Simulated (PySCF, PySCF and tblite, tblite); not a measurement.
# C₃H₅F₂N: a scan of pyramidal angle, part 2 of 4

PySCF and tblite. Atoms count from 0. Earlier steps stand in the parts before.

## Step 10: Shieldings, coordinate held at 50.2: revPBE/pcSseg-1

The job: settings as JSON, then the geometry in Å.

```
{"job": {"kind": "nmr", "xc": "revPBE", "basis": "pcSseg-1", "every": 1, "pop": false}, "charge": 0, "multiplicity": 1}
F      1.995761    -0.718149     0.610211
C      1.255671     0.056499    -0.223861
F      2.000671     1.163002    -0.463953
C     -0.064745     0.414250     0.409625
C     -1.173623    -0.566167     0.337124
N     -1.220619     0.663919    -0.412755
H      1.148156    -0.487785    -1.177714
H      0.030022     1.054074     1.279831
H     -1.868742    -0.622827     1.162190
H     -0.999445    -1.507736    -0.171643
H     -1.061362     0.565572    -1.410833
```

What it wrote:

```text
coarse grid: 9592 points
cycle   1  E = -371.4227571511  dE =  7.891e-01  |g| = 7.130e-01  |ddm| = 2.884e+00
cycle   2  E = -371.2380301998  dE =  1.847e-01  |g| = 1.296e+00  |ddm| = 1.411e+00
cycle   3  E = -371.5073236686  dE = -2.693e-01  |g| = 1.030e-01  |ddm| = 8.993e-01
cycle   4  E = -371.5092827133  dE = -1.959e-03  |g| = 4.910e-02  |ddm| = 1.177e-01
cycle   5  E = -371.5098119895  dE = -5.293e-04  |g| = 1.010e-02  |ddm| = 4.327e-02
cycle   6  E = -371.5098267506  dE = -1.476e-05  |g| = 5.285e-03  |ddm| = 9.724e-03
cycle   7  E = -371.5098319644  dE = -5.214e-06  |g| = 1.107e-03  |ddm| = 4.190e-03
final grid: 94688 points
cycle   8  E = -371.5710810105  dE = -6.079e-05  |g| = 1.194e-02  |ddm| = 3.557e-02
cycle   9  E = -371.5710283810  dE =  5.263e-05  |g| = 1.994e-02  |ddm| = 2.580e-02
cycle  10  E = -371.5711139296  dE = -8.555e-05  |g| = 2.445e-03  |ddm| = 1.628e-02
cycle  11  E = -371.5711149181  dE = -9.886e-07  |g| = 4.336e-04  |ddm| = 2.135e-03
cycle  12  E = -371.5711149481  dE = -3.001e-08  |g| = 1.723e-04  |ddm| = 3.939e-04
cycle  13  E = -371.5711149535  dE = -5.391e-09  |g| = 3.388e-05  |ddm| = 1.404e-04
cycle  14  E = -371.5711149537  dE = -1.496e-10  |g| = 1.692e-05  |ddm| = 3.210e-05
converged SCF energy = -371.5711149537

GIAO shielding tensors (ppm)
atom      isotropic    diamagn.    paramagn.     s11        s22        s33       span
  0 F      278.587     471.676    -193.089    168.499    311.868    355.395    186.896
  1 C       51.447     240.429    -188.981     30.879     55.565     67.898     37.020
  2 F      280.298     471.029    -190.731    181.680    310.459    348.755    167.075
  3 C      148.889     251.515    -102.627    109.267    136.611    200.788     91.521
  4 C      160.597     251.596     -90.999    124.008    158.862    198.922     74.914
  5 N      235.089     318.062     -82.973    158.358    262.949    283.960    125.602
  6 H       26.395      29.419      -3.023     24.775     25.280     29.131      4.356
  7 H       29.680      30.229      -0.550     23.550     27.717     37.772     14.222
  8 H       30.108      29.416       0.692     24.276     26.419     39.630     15.354
  9 H       30.093      31.034      -0.940     25.146     27.842     37.292     12.147
 10 H       31.677      32.530      -0.853     25.570     26.757     42.703     17.133
```

Wall time 10 s (1 thread of Arm Neoverse V2, shared host); peak memory 0.49 GiB.

In short: HOMO -6.01 eV, LUMO 0.32 eV; dipole 1.98 D.

## Step 11: Shieldings, coordinate held at 18.9: revPBE/pcSseg-1

The job: settings as JSON, then the geometry in Å.

```
{"job": {"kind": "nmr", "xc": "revPBE", "basis": "pcSseg-1", "every": 1, "pop": false}, "charge": 0, "multiplicity": 1}
F      1.997558    -0.722106     0.694630
C      1.305307     0.025406    -0.203255
F      2.070197     1.121187    -0.441380
C     -0.050654     0.422112     0.348964
C     -1.149125    -0.605675     0.313275
N     -1.152110     0.533630    -0.504704
H      1.238047    -0.548425    -1.140898
H      0.024118     1.115226     1.185096
H     -1.863724    -0.636822     1.129648
H     -0.917363    -1.583589    -0.108226
H     -1.459011     0.906130    -1.370560
```

What it wrote:

```text
coarse grid: 9592 points
cycle   1  E = -371.4005701749  dE =  8.528e-01  |g| = 7.190e-01  |ddm| = 2.903e+00
cycle   2  E = -371.2091922729  dE =  1.914e-01  |g| = 1.307e+00  |ddm| = 1.404e+00
cycle   3  E = -371.4864183325  dE = -2.772e-01  |g| = 9.930e-02  |ddm| = 9.200e-01
cycle   4  E = -371.4883810228  dE = -1.963e-03  |g| = 4.510e-02  |ddm| = 1.211e-01
cycle   5  E = -371.4888219105  dE = -4.409e-04  |g| = 8.754e-03  |ddm| = 3.820e-02
cycle   6  E = -371.4888340064  dE = -1.210e-05  |g| = 4.240e-03  |ddm| = 8.303e-03
cycle   7  E = -371.4888370432  dE = -3.037e-06  |g| = 1.060e-03  |ddm| = 3.449e-03
final grid: 94688 points
cycle   8  E = -371.5503860731  dE = -6.178e-05  |g| = 1.140e-02  |ddm| = 3.655e-02
cycle   9  E = -371.5503367337  dE =  4.934e-05  |g| = 1.941e-02  |ddm| = 2.550e-02
cycle  10  E = -371.5504156258  dE = -7.889e-05  |g| = 2.253e-03  |ddm| = 1.598e-02
cycle  11  E = -371.5504164650  dE = -8.391e-07  |g| = 3.995e-04  |ddm| = 2.059e-03
cycle  12  E = -371.5504164893  dE = -2.439e-08  |g| = 1.477e-04  |ddm| = 3.373e-04
cycle  13  E = -371.5504164933  dE = -3.938e-09  |g| = 3.047e-05  |ddm| = 1.269e-04
cycle  14  E = -371.5504164934  dE = -1.036e-10  |g| = 1.579e-05  |ddm| = 2.810e-05
converged SCF energy = -371.5504164934

GIAO shielding tensors (ppm)
atom      isotropic    diamagn.    paramagn.     s11        s22        s33       span
  0 F      283.694     471.373    -187.679    172.596    312.852    365.633    193.037
  1 C       51.468     239.866    -188.399     31.788     56.672     65.943     34.155
  2 F      285.746     470.869    -185.123    184.408    315.461    357.369    172.961
  3 C      148.547     249.555    -101.008    104.482    131.805    209.355    104.873
  4 C      159.973     249.590     -89.617    118.132    153.469    208.318     90.186
  5 N      241.655     322.206     -80.551    151.078    237.867    336.021    184.943
  6 H       26.252      28.682      -2.430     24.586     25.322     28.849      4.263
  7 H       29.106      29.696      -0.590     22.604     27.555     37.158     14.554
  8 H       29.372      28.804       0.568     23.191     26.219     38.705     15.515
  9 H       29.580      30.040      -0.460     24.110     27.303     37.327     13.217
 10 H       28.322      33.655      -5.332     22.844     25.675     36.447     13.603
```

It took 10 s on 1 thread of Arm Neoverse V2, shared host; peak memory 0.49 GiB.

This run: HOMO -5.25 eV, LUMO 0.76 eV; dipole 2.29 D.

## Step 12: Shieldings, coordinate held at -18.9: revPBE/pcSseg-1

The job: settings as JSON, then the geometry in Å.

```
{"job": {"kind": "nmr", "xc": "revPBE", "basis": "pcSseg-1", "every": 1, "pop": false}, "charge": 0, "multiplicity": 1}
F      1.992812    -0.721555     0.734394
C      1.333357     0.018067    -0.194093
F      2.101497     1.116526    -0.403665
C     -0.043279     0.406417     0.302902
C     -1.142380    -0.621154     0.296306
N     -1.084182     0.430198    -0.630067
H      1.298667    -0.556727    -1.131286
H     -0.004985     1.127271     1.122050
H     -1.861247    -0.591670     1.113957
H     -0.929539    -1.621507    -0.069251
H     -1.622048     1.024949    -1.212776
```

What it wrote:

```text
coarse grid: 9592 points
cycle   1  E = -371.4030437025  dE =  8.529e-01  |g| = 7.127e-01  |ddm| = 2.904e+00
cycle   2  E = -371.2216323321  dE =  1.814e-01  |g| = 1.282e+00  |ddm| = 1.332e+00
cycle   3  E = -371.4870938760  dE = -2.655e-01  |g| = 1.000e-01  |ddm| = 8.830e-01
cycle   4  E = -371.4890874299  dE = -1.994e-03  |g| = 4.375e-02  |ddm| = 1.200e-01
cycle   5  E = -371.4895023703  dE = -4.149e-04  |g| = 8.230e-03  |ddm| = 3.787e-02
cycle   6  E = -371.4895137907  dE = -1.142e-05  |g| = 3.758e-03  |ddm| = 8.237e-03
cycle   7  E = -371.4895161980  dE = -2.407e-06  |g| = 1.007e-03  |ddm| = 3.088e-03
final grid: 94688 points
cycle   8  E = -371.5514210458  dE = -6.157e-05  |g| = 1.178e-02  |ddm| = 3.857e-02
cycle   9  E = -371.5513668449  dE =  5.420e-05  |g| = 2.027e-02  |ddm| = 2.629e-02
cycle  10  E = -371.5514521640  dE = -8.532e-05  |g| = 2.282e-03  |ddm| = 1.673e-02
cycle  11  E = -371.5514530578  dE = -8.938e-07  |g| = 4.105e-04  |ddm| = 2.104e-03
cycle  12  E = -371.5514530845  dE = -2.671e-08  |g| = 1.538e-04  |ddm| = 3.622e-04
cycle  13  E = -371.5514530887  dE = -4.204e-09  |g| = 3.132e-05  |ddm| = 1.338e-04
cycle  14  E = -371.5514530888  dE = -1.188e-10  |g| = 1.542e-05  |ddm| = 3.003e-05
converged SCF energy = -371.5514530888

GIAO shielding tensors (ppm)
atom      isotropic    diamagn.    paramagn.     s11        s22        s33       span
  0 F      286.816     471.306    -184.490    178.998    313.426    368.024    189.026
  1 C       50.464     239.372    -188.907     33.029     53.123     65.241     32.212
  2 F      287.624     470.747    -183.123    186.579    316.039    360.254    173.675
  3 C      149.393     249.438    -100.045    104.728    132.515    210.936    106.208
  4 C      160.275     249.129     -88.854    118.604    154.287    207.934     89.330
  5 N      238.697     322.112     -83.415    148.345    237.719    330.028    181.684
  6 H       26.192      28.278      -2.086     24.810     25.073     28.694      3.885
  7 H       29.057      29.910      -0.852     23.132     27.460     36.580     13.448
  8 H       29.254      28.927       0.327     23.674     26.068     38.021     14.347
  9 H       29.690      29.826      -0.136     23.795     27.169     38.107     14.312
 10 H       28.416      33.263      -4.847     22.431     25.799     37.019     14.588
```

It took 10 s on 1 thread of Arm Neoverse V2, shared host; peak memory 0.49 GiB.

This run: HOMO -5.28 eV, LUMO 0.81 eV; dipole 2.50 D.

## Step 13: Shieldings, coordinate held at -50.2: revPBE/pcSseg-1

The job: settings as JSON, then the geometry in Å.

```
{"job": {"kind": "nmr", "xc": "revPBE", "basis": "pcSseg-1", "every": 1, "pop": false}, "charge": 0, "multiplicity": 1}
F      1.951762    -0.722118     0.799396
C      1.348883     0.002815    -0.179218
F      2.132626     1.091747    -0.365837
C     -0.045305     0.405244     0.230509
C     -1.113989    -0.620905     0.252463
N     -1.035949     0.343269    -0.815894
H      1.356713    -0.591552    -1.103929
H     -0.063106     1.206956     0.963501
H     -1.888966    -0.541685     1.005091
H     -0.867022    -1.634262    -0.032558
H     -1.731565     1.080533    -0.783795
```

What it wrote:

```text
coarse grid: 9592 points
cycle   1  E = -371.4283481088  dE =  7.820e-01  |g| = 6.981e-01  |ddm| = 2.886e+00
cycle   2  E = -371.2658769631  dE =  1.625e-01  |g| = 1.238e+00  |ddm| = 1.321e+00
cycle   3  E = -371.5085408133  dE = -2.427e-01  |g| = 1.061e-01  |ddm| = 8.466e-01
cycle   4  E = -371.5106645634  dE = -2.124e-03  |g| = 4.651e-02  |ddm| = 1.226e-01
cycle   5  E = -371.5111409019  dE = -4.763e-04  |g| = 8.541e-03  |ddm| = 4.226e-02
cycle   6  E = -371.5111524825  dE = -1.158e-05  |g| = 4.215e-03  |ddm| = 8.935e-03
cycle   7  E = -371.5111558612  dE = -3.379e-06  |g| = 1.037e-03  |ddm| = 3.450e-03
final grid: 94688 points
cycle   8  E = -371.5728245410  dE = -6.345e-05  |g| = 1.235e-02  |ddm| = 4.058e-02
cycle   9  E = -371.5727635314  dE =  6.101e-05  |g| = 2.140e-02  |ddm| = 2.698e-02
cycle  10  E = -371.5728588631  dE = -9.533e-05  |g| = 2.379e-03  |ddm| = 1.736e-02
cycle  11  E = -371.5728598476  dE = -9.845e-07  |g| = 4.883e-04  |ddm| = 2.124e-03
cycle  12  E = -371.5728598894  dE = -4.188e-08  |g| = 1.674e-04  |ddm| = 4.519e-04
cycle  13  E = -371.5728598943  dE = -4.919e-09  |g| = 3.825e-05  |ddm| = 1.448e-04
cycle  14  E = -371.5728598946  dE = -2.196e-10  |g| = 1.548e-05  |ddm| = 3.686e-05
converged SCF energy = -371.5728598946

GIAO shielding tensors (ppm)
atom      isotropic    diamagn.    paramagn.     s11        s22        s33       span
  0 F      288.580     471.516    -182.936    177.996    316.193    371.550    193.554
  1 C       51.316     238.622    -187.305     32.265     56.743     64.942     32.677
  2 F      286.368     470.599    -184.231    186.527    315.806    356.771    170.244
  3 C      149.671     251.238    -101.566    108.962    135.183    204.868     95.906
  4 C      161.064     250.388     -89.324    123.990    161.128    198.073     74.083
  5 N      231.421     316.367     -84.946    159.399    246.169    288.693    129.295
  6 H       26.177      28.066      -1.889     24.624     25.081     28.826      4.203
  7 H       29.455      31.177      -1.722     23.978     27.906     36.482     12.504
  8 H       29.733      30.049      -0.317     24.666     26.448     38.084     13.417
  9 H       30.351      30.148       0.202     24.895     27.449     38.709     13.815
 10 H       31.496      31.363       0.133     24.181     26.243     44.064     19.883
```

Run time: 10 s. Hardware: 1 thread of Arm Neoverse V2, shared host; peak memory 0.49 GiB.

In short: HOMO -6.05 eV, LUMO 0.28 eV; dipole 2.55 D.

## Step 14: Couplings, coordinate held at 56.9: B3LYP/pcJ-1+6-31G*

The job: settings as JSON, then the geometry in Å.

```
{"job": {"kind": "j", "xc": "B3LYP", "basis": {"default": "6-31G*", "H": "pcJ-1", "F": "pcJ-1", "N": "pcJ-1"}, "nuclei": ["H", "F", "N"], "every": 1, "pop": false}, "charge": 0, "multiplicity": 1}
F      1.992391    -0.709604     0.583609
C      1.242764     0.070368    -0.236680
F      1.975300     1.185833    -0.464691
C     -0.074977     0.401456     0.413012
C     -1.186185    -0.543789     0.333481
N     -1.240503     0.717758    -0.419714
H      1.138846    -0.463723    -1.197553
H      0.031512     1.009517     1.305261
H     -1.862756    -0.604657     1.174657
H     -1.066750    -1.474341    -0.206908
H     -0.911488     0.407496    -1.338375
```

What it wrote:

```text
coarse grid: 9592 points
cycle   1  E = -371.6328453920  dE =  8.680e-01  |g| = 7.359e-01  |ddm| = 2.768e+00
cycle   2  E = -371.5294353237  dE =  1.034e-01  |g| = 1.125e+00  |ddm| = 1.064e+00
cycle   3  E = -371.7216629262  dE = -1.922e-01  |g| = 6.439e-02  |ddm| = 6.344e-01
cycle   4  E = -371.7222631466  dE = -6.002e-04  |g| = 3.640e-02  |ddm| = 7.368e-02
cycle   5  E = -371.7225557837  dE = -2.926e-04  |g| = 8.132e-03  |ddm| = 3.199e-02
cycle   6  E = -371.7225654881  dE = -9.704e-06  |g| = 3.643e-03  |ddm| = 6.785e-03
cycle   7  E = -371.7225680396  dE = -2.552e-06  |g| = 4.474e-04  |ddm| = 2.747e-03
final grid: 94688 points
cycle   8  E = -371.7233809399  dE = -1.010e-04  |g| = 7.261e-03  |ddm| = 1.886e-02
cycle   9  E = -371.7233723805  dE =  8.559e-06  |g| = 1.028e-02  |ddm| = 1.168e-02
cycle  10  E = -371.7233910654  dE = -1.868e-05  |g| = 7.848e-04  |ddm| = 6.715e-03
cycle  11  E = -371.7233911523  dE = -8.688e-08  |g| = 3.199e-04  |ddm| = 7.076e-04
cycle  12  E = -371.7233911716  dE = -1.936e-08  |g| = 5.494e-05  |ddm| = 2.466e-04
cycle  13  E = -371.7233911723  dE = -6.285e-10  |g| = 1.675e-05  |ddm| = 5.770e-05
converged SCF energy = -371.7233911723

Indirect spin-spin couplings (Hz)
  i      j    bonds     total        FC       PSO       DSO        SD
  0 F    2 F    2    278.439    59.052   126.897    -0.624    93.114
  0 F    5 N    3     10.456     8.221     3.183     0.153    -1.100
  0 F    6 H    2     58.895    62.205     1.105    -0.828    -3.586
  0 F    7 H    3      1.061     0.920     0.504    -0.224    -0.140
  0 F    8 H    4      1.500     1.772     0.685    -0.821    -0.137
  0 F    9 H    4      0.790     0.027     0.950     0.033    -0.220
  0 F   10 H    4     -2.136    -1.034     0.200    -1.024    -0.277
  2 F    5 N    3      0.501     0.318     0.206     0.050    -0.073
  2 F    6 H    2     61.039    64.500     0.935    -0.855    -3.541
  2 F    7 H    3      9.277     9.139     0.411     0.011    -0.285
  2 F    8 H    4      3.014     3.464     0.843    -1.479     0.186
  2 F    9 H    4     -2.680    -1.756     0.349    -1.247    -0.027
  2 F   10 H    4      1.030     0.282     1.075     0.088    -0.414
  5 N    6 H    3     -0.753    -0.759    -0.067    -0.002     0.075
  5 N    7 H    2     -7.963    -7.826    -0.298     0.104     0.057
  5 N    8 H    2     -7.125    -6.995    -0.329     0.136     0.064
  5 N    9 H    2      0.460     0.483    -0.271     0.180     0.068
  5 N   10 H    1    -48.488   -45.252    -2.816    -0.312    -0.109
  6 H    7 H    3      6.793     7.799     1.786    -2.792         -
  6 H    8 H    4     -0.769    -0.267     1.138    -1.640         -
  6 H    9 H    4      0.191    -0.197    -1.127     1.515         -
  6 H   10 H    4      0.233    -0.376    -2.452     3.060         -
  7 H    8 H    3      6.303     6.392     0.081    -0.170         -
  7 H    9 H    3      2.638     3.573     1.868    -2.803         -
  7 H   10 H    3      8.942     9.506     2.738    -3.301         -
  8 H    9 H    2     -2.580    -1.801     2.123    -2.901         -
  8 H   10 H    3      8.977     9.585     2.833    -3.442         -
  9 H   10 H    3     11.542    11.404    -0.488     0.625         -
```

Wall time 14 s (1 thread of Arm Neoverse V2, shared host); peak memory 0.74 GiB.

Key values: HOMO -7.68 eV, LUMO 0.72 eV; dipole 2.19 D.

## Step 15: Couplings, coordinate held at -0: B3LYP/pcJ-1+6-31G*

The job: settings as JSON, then the geometry in Å.

```
{"job": {"kind": "j", "xc": "B3LYP", "basis": {"default": "6-31G*", "H": "pcJ-1", "F": "pcJ-1", "N": "pcJ-1"}, "nuclei": ["H", "F", "N"], "every": 1, "pop": false}, "charge": 0, "multiplicity": 1}
F      1.995690    -0.721096     0.719049
C      1.320765     0.020078    -0.196977
F      2.086612     1.117884    -0.421391
C     -0.048012     0.412645     0.325426
C     -1.145800    -0.614118     0.304558
N     -1.118152     0.481577    -0.567266
H      1.272068    -0.556634    -1.133093
H      0.011010     1.118144     1.155532
H     -1.860896    -0.616548     1.124769
H     -0.924712    -1.605808    -0.086689
H     -1.549182     0.975739    -1.306291
```

What it wrote:

```text
coarse grid: 9592 points
cycle   1  E = -371.6145917914  dE =  9.548e-01  |g| = 7.337e-01  |ddm| = 2.813e+00
cycle   2  E = -371.5122705520  dE =  1.023e-01  |g| = 1.116e+00  |ddm| = 9.933e-01
cycle   3  E = -371.7019385722  dE = -1.897e-01  |g| = 5.480e-02  |ddm| = 6.118e-01
cycle   4  E = -371.7023712210  dE = -4.326e-04  |g| = 3.427e-02  |ddm| = 7.550e-02
cycle   5  E = -371.7026424516  dE = -2.712e-04  |g| = 4.541e-03  |ddm| = 3.106e-02
cycle   6  E = -371.7026459379  dE = -3.486e-06  |g| = 1.804e-03  |ddm| = 3.954e-03
final grid: 94688 points
cycle   7  E = -371.7042983292  dE = -9.869e-05  |g| = 7.355e-03  |ddm| = 1.720e-02
cycle   8  E = -371.7042886627  dE =  9.667e-06  |g| = 1.078e-02  |ddm| = 1.172e-02
cycle   9  E = -371.7043077319  dE = -1.907e-05  |g| = 5.670e-04  |ddm| = 6.753e-03
cycle  10  E = -371.7043077716  dE = -3.968e-08  |g| = 3.304e-04  |ddm| = 6.270e-04
cycle  11  E = -371.7043077943  dE = -2.277e-08  |g| = 4.232e-05  |ddm| = 2.579e-04
cycle  12  E = -371.7043077946  dE = -3.033e-10  |g| = 1.750e-05  |ddm| = 4.434e-05
converged SCF energy = -371.7043077946

Indirect spin-spin couplings (Hz)
  i      j    bonds     total        FC       PSO       DSO        SD
  0 F    2 F    2    278.737    58.043   128.673    -0.610    92.632
  0 F    5 N    3     -4.744    -5.895     1.549     0.140    -0.538
  0 F    6 H    2     61.479    64.906     0.986    -0.887    -3.526
  0 F    7 H    3     -1.908    -1.950     0.491    -0.286    -0.163
  0 F    8 H    4      3.273     3.518     0.650    -0.763    -0.131
  0 F    9 H    4      0.797    -0.084     0.918     0.222    -0.259
  0 F   10 H    4      2.348     2.737     1.019    -1.774     0.366
  2 F    5 N    3      1.228     0.629     0.363     0.054     0.183
  2 F    6 H    2     61.628    64.975     1.085    -0.889    -3.544
  2 F    7 H    3      7.834     7.762     0.296     0.115    -0.339
  2 F    8 H    4      0.596     0.991     0.824    -1.438     0.219
  2 F    9 H    4     -2.731    -1.858     0.381    -1.248    -0.006
  2 F   10 H    4      2.064     2.050     0.911    -0.730    -0.166
  5 N    6 H    3     -0.536    -0.533     0.053    -0.055    -0.001
  5 N    7 H    2     -1.031    -1.014    -0.181     0.138     0.025
  5 N    8 H    2     -0.956    -0.956    -0.195     0.164     0.031
  5 N    9 H    2     -0.850    -0.853    -0.182     0.154     0.031
  5 N   10 H    1   -143.170  -140.393    -1.664    -0.440    -0.673
  6 H    7 H    3      6.115     7.065     1.800    -2.750         -
  6 H    8 H    4     -0.611    -0.143     1.166    -1.634         -
  6 H    9 H    4      0.294    -0.067    -1.083     1.444         -
  7 H    8 H    3      2.508     2.635     0.088    -0.216         -
  7 H    9 H    3     -0.743     0.098     1.819    -2.659         -
  7 H   10 H    3     -2.784    -2.473     2.290    -2.601         -
  8 H    9 H    2      5.295     6.052     2.039    -2.797         -
  8 H   10 H    3     -3.074    -2.718     2.464    -2.820         -
  9 H   10 H    3     -3.098    -2.749     2.405    -2.754         -
```

Wall time 14 s (1 thread of Arm Neoverse V2, shared host); peak memory 0.74 GiB.

Key values: HOMO -6.42 eV, LUMO 1.45 eV; dipole 2.61 D.

(Continued in part 3 of 4.)
